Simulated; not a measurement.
## SiCN, doublet: the ladder up to UCCSDT(Q)

Geometry: displaced at random from a stationary point.

```json
{"atom": "N", "x (Å)": "-0.0154", "y (Å)": "-0.0090", "z (Å)": "-1.3675"}
{"atom": "C", "x (Å)": "-0.0163", "y (Å)": "-0.0252", "z (Å)": "-0.2161"}
{"atom": "Si", "x (Å)": "0.0317", "y (Å)": "0.0342", "z (Å)": "1.5836"}
```

Basis cc-pVDZ. Correlated methods freeze the noble-gas cores, which leaves 13 electrons in 39 orbitals. R marks a restricted (for open shells ROHF) determinant, U an unrestricted one.

Full CI isn't at hand for all of this; UCCSDT(Q) serves as the reference, and is uncertain by about the last step of the cluster series. The frozen core follows each run's orbitals, which can shift R against U totals by a few meV.

Unrestricted rows (U) aren't spin-pure: their determinants' ⟨S²⟩ exceeds S(S+1) by up to 0.12, so they mix in states of higher spin. For open shells CISD is restricted-active-space CI with the open shells as a complete middle space.

* UHF ⟨S²⟩: 0.867
* T1 diagnostic (RCCSD): 0.0213
* largest doubles amplitude (RCCSD): 0.088
* T1 diagnostic (UCCSD): 0.0344

```json
{"level": "RHF", "E − E(UCCSDT(Q)) (kcal/mol)": "234.65", "share of correlation (%)": "0.00", "wall time": "–"}
{"level": "UHF", "E − E(UCCSDT(Q)) (kcal/mol)": "230.25", "share of correlation (%)": "1.88", "wall time": "–"}
{"level": "RMP2", "E − E(UCCSDT(Q)) (kcal/mol)": "23.86", "share of correlation (%)": "89.83", "wall time": "–"}
{"level": "UMP2", "E − E(UCCSDT(Q)) (kcal/mol)": "29.78", "share of correlation (%)": "87.31", "wall time": "–"}
{"level": "CISD", "E − E(UCCSDT(Q)) (kcal/mol)": "35.19", "share of correlation (%)": "85.00", "wall time": "5 s"}
{"level": "RCCSD", "E − E(UCCSDT(Q)) (kcal/mol)": "11.29", "share of correlation (%)": "95.19", "wall time": "–"}
{"level": "UCCSD", "E − E(UCCSDT(Q)) (kcal/mol)": "11.12", "share of correlation (%)": "95.26", "wall time": "–"}
{"level": "RCCSD(T)", "E − E(UCCSDT(Q)) (kcal/mol)": "1.52", "share of correlation (%)": "99.35", "wall time": "10 s"}
{"level": "UCCSD(T)", "E − E(UCCSDT(Q)) (kcal/mol)": "1.69", "share of correlation (%)": "99.28", "wall time": "14 s"}
{"level": "BCCD(T)", "E − E(UCCSDT(Q)) (kcal/mol)": "1.50", "share of correlation (%)": "99.36", "wall time": "6.5 s"}
{"level": "RCCSDT", "E − E(UCCSDT(Q)) (kcal/mol)": "1.15", "share of correlation (%)": "99.51", "wall time": "–"}
{"level": "UCCSDT", "E − E(UCCSDT(Q)) (kcal/mol)": "1.12", "share of correlation (%)": "99.52", "wall time": "–"}
{"level": "RCCSDT(Q)", "E − E(UCCSDT(Q)) (kcal/mol)": "0.01", "share of correlation (%)": "100.00", "wall time": "48 s"}
```

The correlation energy at UCCSDT(Q), counted from RHF, is -10.176 eV. That run took 47 s on 1 thread of Arm Neoverse V1, shared host.

Times hold each run's SCF and search for its determinant on a shared host, so for small cases they say little of a method's own cost; they ran on 1 thread of Arm Neoverse V1.
